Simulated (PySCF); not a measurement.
# C₅H₅F: core binding energies at several levels of theory, part 3 of 4

PySCF 2.14.0. Atoms count from 0. Earlier steps stand in the parts before.

## (8) Core-electron binding energies: SCAN, X2C

The job: settings as JSON, then the geometry in Å.

```
{"job": {"kind": "xps", "basis": "pcX-1"}, "charge": 0, "multiplicity": 1}
F      2.573626     0.245194    -0.050173
C      1.257394     0.098507    -0.023829
C      0.572728    -1.060966    -0.046342
C     -0.880410    -0.712920    -0.004623
C     -0.902790     0.784035     0.048301
C      0.362442     1.249566     0.035403
H      0.989518    -2.065548    -0.087883
H     -1.395441    -1.155979     0.868048
H     -1.423244    -1.086782    -0.893266
H     -1.815280     1.379709     0.089237
H      0.695819     2.287498     0.060858
```

With the program's defaults for keys left out, this is: delta-SCF UKS SCAN, pcX-1 on the ionised atom, pcseg-1 elsewhere, spin-free X2C.

What it wrote:

```text
ground state, core basis on atom 0 (F), 119 functions
  cycle   1  E = -293.24627726  |g| = 5.84e-01
  cycle   2  E = -293.19478309  |g| = 7.90e-01
  cycle   3  E = -293.30934307  |g| = 1.14e-01
  cycle   4  E = -293.31207029  |g| = 5.41e-02
  cycle   5  E = -293.31282016  |g| = 1.84e-02
  cycle   6  E = -293.31288930  |g| = 5.88e-03
  cycle   7  E = -293.31289475  |g| = 1.22e-03
  cycle   8  E = -293.31289528  |g| = 7.81e-04
  cycle   9  E = -293.31289597  |g| = 3.15e-04
  E(ground) = -293.31930244 Eh
hole in F 1s of atom 0
  cycle   1  E = -266.95170295  |g| = 2.57e+00
  cycle   2  E = -265.32175749  |g| = 2.59e+00
  cycle   3  E = -267.05481512  |g| = 1.15e+00
  cycle   4  E = -267.73635301  |g| = 4.37e-01
  cycle   5  E = -267.78434743  |g| = 2.85e-01
  cycle   6  E = -267.82846399  |g| = 6.86e-02
  cycle   7  E = -267.83020988  |g| = 2.64e-02
  cycle   8  E = -267.83058921  |g| = 7.48e-03
  cycle   9  E = -267.83062858  |g| = 1.73e-03
  cycle  10  E = -267.83063641  |g| = 1.67e-03
  cycle  11  E = -267.83064178  |g| = 1.62e-03
  cycle  12  E = -267.83062071  |g| = 1.36e-03
  cycle  13  E = -267.83058918  |g| = 8.63e-04
  cycle  14  E = -267.83058678  |g| = 6.06e-04
  cycle  15  E = -267.83058816  |g| = 4.28e-04
  E(ion) = -267.84300542 Eh   <S^2> = 0.7577   hole on atom = 1.000   binding energy = 693.245 eV
ground state, core basis on atom 1 (C), 119 functions
  cycle   1  E = -293.31569669  |g| = 3.24e-02
  cycle   2  E = -293.31538972  |g| = 4.52e-02
  cycle   3  E = -293.31581849  |g| = 1.33e-02
  cycle   4  E = -293.31586115  |g| = 5.58e-03
  cycle   5  E = -293.31587010  |g| = 6.93e-04
  cycle   6  E = -293.31586993  |g| = 2.60e-04
  E(ground) = -293.32067409 Eh
hole in C 1s of atom 1
  cycle   1  E = -281.98964413  |g| = 1.51e+00
  cycle   2  E = -280.77822635  |g| = 2.17e+00
  cycle   3  E = -282.42079523  |g| = 5.37e-01
  cycle   4  E = -282.48374366  |g| = 3.64e-01
  cycle   5  E = -282.55057559  |g| = 1.14e-01
  cycle   6  E = -282.55625468  |g| = 3.80e-02
  cycle   7  E = -282.55699960  |g| = 1.35e-02
  cycle   8  E = -282.55726989  |g| = 9.43e-03
  cycle   9  E = -282.55750299  |g| = 8.23e-03
  cycle  10  E = -282.55767263  |g| = 6.91e-03
  cycle  11  E = -282.55779987  |g| = 4.24e-03
  cycle  12  E = -282.55787168  |g| = 2.07e-03
  cycle  13  E = -282.55788420  |g| = 1.07e-03
  cycle  14  E = -282.55788580  |g| = 6.30e-04
  cycle  15  E = -282.55788565  |g| = 2.11e-04
  E(ion) = -282.56244863 Eh   <S^2> = 0.8687   hole on atom = 1.000   binding energy = 292.746 eV
ground state, core basis on atom 2 (C), 119 functions
  cycle   1  E = -293.31581030  |g| = 4.93e-02
  cycle   2  E = -293.31378648  |g| = 9.85e-02
  cycle   3  E = -293.31631168  |g| = 1.25e-02
  cycle   4  E = -293.31634816  |g| = 5.84e-03
  cycle   5  E = -293.31635642  |g| = 1.34e-03
  cycle   6  E = -293.31635478  |g| = 4.19e-04
  E(ground) = -293.32130635 Eh
hole in C 1s of atom 2
  cycle   1  E = -282.07633496  |g| = 1.51e+00
  cycle   2  E = -281.15905464  |g| = 1.96e+00
  cycle   3  E = -282.53519420  |g| = 5.03e-01
  cycle   4  E = -282.59841033  |g| = 3.41e-01
  cycle   5  E = -282.65009949  |g| = 1.04e-01
  cycle   6  E = -282.65465945  |g| = 4.38e-02
  cycle   7  E = -282.65570097  |g| = 9.60e-03
  cycle   8  E = -282.65574812  |g| = 7.30e-03
  cycle   9  E = -282.65579226  |g| = 2.85e-03
  cycle  10  E = -282.65581424  |g| = 2.14e-03
  cycle  11  E = -282.65582872  |g| = 1.71e-03
  cycle  12  E = -282.65584105  |g| = 8.27e-04
  cycle  13  E = -282.65584488  |g| = 5.57e-04
  cycle  14  E = -282.65584605  |g| = 3.38e-04
  E(ion) = -282.66032373 Eh   <S^2> = 0.7897   hole on atom = 1.000   binding energy = 290.100 eV
ground state, core basis on atom 3 (C), 119 functions
  cycle   1  E = -293.31491760  |g| = 4.23e-02
  cycle   2  E = -293.31404399  |g| = 6.89e-02
  cycle   3  E = -293.31524282  |g| = 1.63e-02
  cycle   4  E = -293.31530959  |g| = 4.65e-03
  cycle   5  E = -293.31531686  |g| = 7.95e-04
  cycle   6  E = -293.31531501  |g| = 4.23e-04
  E(ground) = -293.31997427 Eh
hole in C 1s of atom 3
  cycle   1  E = -282.05299189  |g| = 1.51e+00
  cycle   2  E = -281.29708038  |g| = 1.86e+00
  cycle   3  E = -282.48912001  |g| = 5.00e-01
  cycle   4  E = -282.52240399  |g| = 4.05e-01
  cycle   5  E = -282.60931769  |g| = 5.43e-02
  cycle   6  E = -282.61062215  |g| = 1.67e-02
  cycle   7  E = -282.61074150  |g| = 7.57e-03
  cycle   8  E = -282.61076860  |g| = 4.55e-03
  cycle   9  E = -282.61078323  |g| = 2.34e-03
  cycle  10  E = -282.61078973  |g| = 1.89e-03
  cycle  11  E = -282.61079532  |g| = 1.04e-03
  cycle  12  E = -282.61079975  |g| = 8.16e-04
  cycle  13  E = -282.61080659  |g| = 6.67e-04
  cycle  14  E = -282.61081331  |g| = 5.48e-04
  cycle  15  E = -282.61081562  |g| = 4.45e-04
  E(ion) = -282.61508505 Eh   <S^2> = 0.7714   hole on atom = 1.000   binding energy = 291.295 eV
ground state, core basis on atom 4 (C), 119 functions
  cycle   1  E = -293.31511072  |g| = 4.64e-02
  cycle   2  E = -293.31405552  |g| = 7.75e-02
  cycle   3  E = -293.31552391  |g| = 1.68e-02
  cycle   4  E = -293.31559741  |g| = 4.67e-03
  cycle   5  E = -293.31560231  |g| = 9.49e-04
  cycle   6  E = -293.31560337  |g| = 5.79e-04
  cycle   7  E = -293.31560160  |g| = 1.06e-04
  E(ground) = -293.32081904 Eh
hole in C 1s of atom 4
  cycle   1  E = -282.06059064  |g| = 1.51e+00
  cycle   2  E = -280.88053186  |g| = 2.06e+00
  cycle   3  E = -282.46194993  |g| = 5.76e-01
  cycle   4  E = -282.52649625  |g| = 4.26e-01
  cycle   5  E = -282.63035362  |g| = 1.59e-01
  cycle   6  E = -282.64305618  |g| = 5.48e-02
  cycle   7  E = -282.64448924  |g| = 1.22e-02
  cycle   8  E = -282.64464946  |g| = 8.37e-03
  cycle   9  E = -282.64475279  |g| = 6.14e-03
  cycle  10  E = -282.64486115  |g| = 3.93e-03
  cycle  11  E = -282.64491517  |g| = 2.89e-03
  cycle  12  E = -282.64493333  |g| = 1.04e-03
  cycle  13  E = -282.64493449  |g| = 6.58e-04
  cycle  14  E = -282.64493492  |g| = 3.75e-04
  E(ion) = -282.64986162 Eh   <S^2> = 0.8262   hole on atom = 1.000   binding energy = 290.372 eV
ground state, core basis on atom 5 (C), 119 functions
  cycle   1  E = -293.31525418  |g| = 5.40e-02
  cycle   2  E = -293.31254358  |g| = 1.13e-01
  cycle   3  E = -293.31593224  |g| = 9.01e-03
  cycle   4  E = -293.31594975  |g| = 4.85e-03
  cycle   5  E = -293.31595666  |g| = 7.69e-04
  cycle   6  E = -293.31595547  |g| = 4.58e-04
  E(ground) = -293.32118788 Eh
hole in C 1s of atom 5
  cycle   1  E = -282.06085943  |g| = 1.51e+00
  cycle   2  E = -281.12650744  |g| = 1.96e+00
  cycle   3  E = -282.50241265  |g| = 5.10e-01
  cycle   4  E = -282.56158197  |g| = 3.54e-01
  cycle   5  E = -282.62551298  |g| = 1.14e-01
  cycle   6  E = -282.63041904  |g| = 5.11e-02
  cycle   7  E = -282.63162029  |g| = 1.41e-02
  cycle   8  E = -282.63179453  |g| = 8.84e-03
  cycle   9  E = -282.63191517  |g| = 5.95e-03
  cycle  10  E = -282.63202041  |g| = 6.16e-03
  cycle  11  E = -282.63214967  |g| = 4.92e-03
  cycle  12  E = -282.63229055  |g| = 3.26e-03
  cycle  13  E = -282.63231191  |g| = 2.45e-03
  cycle  14  E = -282.63236291  |g| = 1.46e-03
  cycle  15  E = -282.63236887  |g| = 1.00e-03
  cycle  16  E = -282.63236657  |g| = 9.62e-04
  cycle  17  E = -282.63237022  |g| = 3.81e-04
  E(ion) = -282.63731146 Eh   <S^2> = 0.8630   hole on atom = 1.000   binding energy = 290.723 eV
```

It took 25 s on 1 thread of Arm Neoverse V2, shared host; peak memory 0.54 GiB.

Binding energies by hole, beside the orbital energy of the ground state; the difference holds orbital relaxation and, for a density functional, its self-interaction error:

```
     hole  stands for                      environment          ΔSCF (eV)  −ε (eV)   ⟨S²⟩
F1s on F0          F0                 vinylic fluorine             693.25    666.8  0.758
C1s on C1          C1  fully substituted alkene carbon  292.75 (doubtful)    275.8  0.869
C1s on C2          C2                        alkene CH             290.10    273.5  0.790
C1s on C3          C3                  allylic sp3 CH2             291.29    274.1  0.771
C1s on C4          C4                        alkene CH             290.37    273.9  0.826
C1s on C5          C5                        alkene CH  290.72 (doubtful)    273.9  0.863
```

Doubtful: the ion did not converge, its hole moved, or its ⟨S²⟩ is well above 0.75.

## (9) X-ray photoelectron lines: SCAN, X2C

The job, as its differences from that of step 8:

```diff
@@ -1,2 +1,2 @@
-{"job": {"kind": "xps", "basis": "pcX-1"}, "charge": 0, "multiplicity": 1}
+{"job": {"kind": "xps", "basis": "def2-TZVP"}, "charge": 0, "multiplicity": 1}
 F      2.573626     0.245194    -0.050173
```

Level: delta-SCF UKS SCAN, def2-TZVP on the ionised atom, pcseg-1 elsewhere, spin-free X2C.

What it wrote:

```text
ground state, core basis on atom 0 (F), 126 functions
  cycle   1  E = -293.30688054  |g| = 5.77e-01
  cycle   2  E = -293.25185566  |g| = 8.02e-01
  cycle   3  E = -293.37099486  |g| = 1.10e-01
  cycle   4  E = -293.37342255  |g| = 5.14e-02
  cycle   5  E = -293.37408808  |g| = 1.89e-02
  cycle   6  E = -293.37416541  |g| = 6.05e-03
  cycle   7  E = -293.37417255  |g| = 1.11e-03
  cycle   8  E = -293.37417299  |g| = 8.14e-04
  cycle   9  E = -293.37417350  |g| = 3.04e-04
  E(ground) = -293.38070495 Eh
hole in F 1s of atom 0
  cycle   1  E = -267.00430560  |g| = 2.46e+00
  cycle   2  E = -265.40413400  |g| = 2.38e+00
  cycle   3  E = -267.03748275  |g| = 1.19e+00
  cycle   4  E = -267.79071964  |g| = 4.13e-01
  cycle   5  E = -267.81962335  |g| = 3.00e-01
  cycle   6  E = -267.86814124  |g| = 7.63e-02
  cycle   7  E = -267.87033489  |g| = 2.93e-02
  cycle   8  E = -267.87079685  |g| = 8.18e-03
  cycle   9  E = -267.87084381  |g| = 1.76e-03
  cycle  10  E = -267.87085345  |g| = 1.71e-03
  cycle  11  E = -267.87085869  |g| = 1.67e-03
  cycle  12  E = -267.87084068  |g| = 1.46e-03
  cycle  13  E = -267.87080297  |g| = 9.14e-04
  cycle  14  E = -267.87080142  |g| = 6.34e-04
  cycle  15  E = -267.87080199  |g| = 4.70e-04
  E(ion) = -267.88384489 Eh   <S^2> = 0.7575   hole on atom = 1.000   binding energy = 693.805 eV
ground state, core basis on atom 1 (C), 126 functions
  cycle   1  E = -293.33980753  |g| = 9.36e-02
  cycle   2  E = -293.33640555  |g| = 1.69e-01
  cycle   3  E = -293.34110469  |g| = 1.32e-02
  cycle   4  E = -293.34114915  |g| = 5.23e-03
  cycle   5  E = -293.34115628  |g| = 8.44e-04
  cycle   6  E = -293.34115532  |g| = 3.80e-04
  E(ground) = -293.34662444 Eh
hole in C 1s of atom 1
  cycle   1  E = -282.01710910  |g| = 1.48e+00
  cycle   2  E = -280.81052870  |g| = 2.06e+00
  cycle   3  E = -282.40001970  |g| = 5.92e-01
  cycle   4  E = -282.50013859  |g| = 3.56e-01
  cycle   5  E = -282.56404150  |g| = 1.15e-01
  cycle   6  E = -282.56971185  |g| = 4.08e-02
  cycle   7  E = -282.57059600  |g| = 1.37e-02
  cycle   8  E = -282.57090168  |g| = 9.99e-03
  cycle   9  E = -282.57119667  |g| = 8.25e-03
  cycle  10  E = -282.57137874  |g| = 7.31e-03
  cycle  11  E = -282.57149735  |g| = 4.89e-03
  cycle  12  E = -282.57157660  |g| = 2.30e-03
  cycle  13  E = -282.57159046  |g| = 1.09e-03
  cycle  14  E = -282.57159150  |g| = 7.24e-04
  cycle  15  E = -282.57159217  |g| = 2.51e-04
  E(ion) = -282.57641275 Eh   <S^2> = 0.8728   hole on atom = 1.000   binding energy = 293.072 eV
ground state, core basis on atom 2 (C), 126 functions
  cycle   1  E = -293.33724997  |g| = 2.36e-02
  cycle   2  E = -293.33687240  |g| = 4.43e-02
  cycle   3  E = -293.33737743  |g| = 7.39e-03
  cycle   4  E = -293.33738931  |g| = 3.01e-03
  cycle   5  E = -293.33739123  |g| = 4.06e-04
  E(ground) = -293.34291622 Eh
hole in C 1s of atom 2
  cycle   1  E = -282.09609254  |g| = 1.48e+00
  cycle   2  E = -281.18213275  |g| = 1.84e+00
  cycle   3  E = -282.50319944  |g| = 5.66e-01
  cycle   4  E = -282.61182363  |g| = 3.19e-01
  cycle   5  E = -282.65596003  |g| = 1.11e-01
  cycle   6  E = -282.66133368  |g| = 4.65e-02
  cycle   7  E = -282.66251723  |g| = 9.49e-03
  cycle   8  E = -282.66256885  |g| = 7.65e-03
  cycle   9  E = -282.66262095  |g| = 3.18e-03
  cycle  10  E = -282.66264741  |g| = 2.36e-03
  cycle  11  E = -282.66266527  |g| = 2.07e-03
  cycle  12  E = -282.66268078  |g| = 1.03e-03
  cycle  13  E = -282.66268577  |g| = 8.02e-04
  cycle  14  E = -282.66268811  |g| = 3.59e-04
  E(ion) = -282.66718619 Eh   <S^2> = 0.7904   hole on atom = 1.000   binding energy = 290.501 eV
ground state, core basis on atom 3 (C), 126 functions
  cycle   1  E = -293.33499322  |g| = 2.28e-02
  cycle   2  E = -293.33466669  |g| = 4.07e-02
  cycle   3  E = -293.33510234  |g| = 8.40e-03
  cycle   4  E = -293.33512030  |g| = 2.62e-03
  cycle   5  E = -293.33512052  |g| = 4.60e-04
  E(ground) = -293.34034267 Eh
hole in C 1s of atom 3
  cycle   1  E = -282.07281729  |g| = 1.47e+00
  cycle   2  E = -281.30852961  |g| = 1.76e+00
  cycle   3  E = -282.46583315  |g| = 5.49e-01
  cycle   4  E = -282.53113562  |g| = 4.02e-01
  cycle   5  E = -282.61652270  |g| = 5.01e-02
  cycle   6  E = -282.61766655  |g| = 1.83e-02
  cycle   7  E = -282.61780608  |g| = 8.16e-03
  cycle   8  E = -282.61783543  |g| = 4.27e-03
  cycle   9  E = -282.61785063  |g| = 2.45e-03
  cycle  10  E = -282.61785779  |g| = 1.95e-03
  cycle  11  E = -282.61786270  |g| = 1.11e-03
  cycle  12  E = -282.61786762  |g| = 8.34e-04
  cycle  13  E = -282.61787435  |g| = 7.00e-04
  cycle  14  E = -282.61788198  |g| = 5.94e-04
  cycle  15  E = -282.61788546  |g| = 4.82e-04
  E(ion) = -282.62219663 Eh   <S^2> = 0.7708   hole on atom = 1.000   binding energy = 291.656 eV
ground state, core basis on atom 4 (C), 126 functions
  cycle   1  E = -293.33615379  |g| = 2.16e-02
  cycle   2  E = -293.33598634  |g| = 3.31e-02
  cycle   3  E = -293.33624855  |g| = 7.72e-03
  cycle   4  E = -293.33626310  |g| = 3.45e-03
  cycle   5  E = -293.33626611  |g| = 3.13e-04
  E(ground) = -293.34214726 Eh
hole in C 1s of atom 4
  cycle   1  E = -282.08015899  |g| = 1.48e+00
  cycle   2  E = -280.89783999  |g| = 1.94e+00
  cycle   3  E = -282.42560590  |g| = 6.35e-01
  cycle   4  E = -282.56076830  |g| = 3.73e-01
  cycle   5  E = -282.63225186  |g| = 1.84e-01
  cycle   6  E = -282.64946308  |g| = 5.29e-02
  cycle   7  E = -282.65080973  |g| = 1.15e-02
  cycle   8  E = -282.65098584  |g| = 8.12e-03
  cycle   9  E = -282.65109331  |g| = 6.62e-03
  cycle  10  E = -282.65121157  |g| = 4.07e-03
  cycle  11  E = -282.65128475  |g| = 3.06e-03
  cycle  12  E = -282.65130422  |g| = 1.04e-03
  cycle  13  E = -282.65130598  |g| = 4.32e-04
  E(ion) = -282.65648422 Eh   <S^2> = 0.8282   hole on atom = 1.000   binding energy = 290.772 eV
ground state, core basis on atom 5 (C), 126 functions
  cycle   1  E = -293.33650586  |g| = 2.97e-02
  cycle   2  E = -293.33572685  |g| = 6.10e-02
  cycle   3  E = -293.33673299  |g| = 6.67e-03
  cycle   4  E = -293.33674083  |g| = 2.97e-03
  cycle   5  E = -293.33674445  |g| = 7.59e-04
  cycle   6  E = -293.33674419  |g| = 4.01e-04
  E(ground) = -293.34263528 Eh
hole in C 1s of atom 5
  cycle   1  E = -282.08131555  |g| = 1.48e+00
  cycle   2  E = -281.14855105  |g| = 1.84e+00
  cycle   3  E = -282.47173652  |g| = 5.68e-01
  cycle   4  E = -282.57070653  |g| = 3.48e-01
  cycle   5  E = -282.63278555  |g| = 1.15e-01
  cycle   6  E = -282.63781346  |g| = 5.16e-02
  cycle   7  E = -282.63900577  |g| = 1.48e-02
  cycle   8  E = -282.63919952  |g| = 9.38e-03
  cycle   9  E = -282.63933984  |g| = 6.36e-03
  cycle  10  E = -282.63946583  |g| = 6.72e-03
  cycle  11  E = -282.63961009  |g| = 5.06e-03
  cycle  12  E = -282.63973135  |g| = 3.20e-03
  cycle  13  E = -282.63976722  |g| = 2.50e-03
  cycle  14  E = -282.63981604  |g| = 1.51e-03
  cycle  15  E = -282.63982185  |g| = 9.89e-04
  cycle  16  E = -282.63982123  |g| = 1.02e-03
  cycle  17  E = -282.63982413  |g| = 3.47e-04
  E(ion) = -282.64490563 Eh   <S^2> = 0.8653   hole on atom = 1.000   binding energy = 291.100 eV
```

Run time: 28 s. Hardware: 1 thread of Arm Neoverse V2, shared host; peak memory 0.54 GiB.

Binding energies by hole, beside the orbital energy of the ground state; the difference holds orbital relaxation and, for a density functional, its self-interaction error:

```
     hole  stands for                      environment          ΔSCF (eV)  −ε (eV)   ⟨S²⟩
F1s on F0          F0                 vinylic fluorine             693.80    667.2  0.758
C1s on C1          C1  fully substituted alkene carbon  293.07 (doubtful)    275.8  0.873
C1s on C2          C2                        alkene CH             290.50    273.5  0.790
C1s on C3          C3                  allylic sp3 CH2             291.66    274.1  0.771
C1s on C4          C4                        alkene CH             290.77    273.9  0.828
C1s on C5          C5                        alkene CH  291.10 (doubtful)    273.9  0.865
```

Doubtful: the ion did not converge, its hole moved, or its ⟨S²⟩ is well above 0.75.

(Continued in part 4 of 4.)
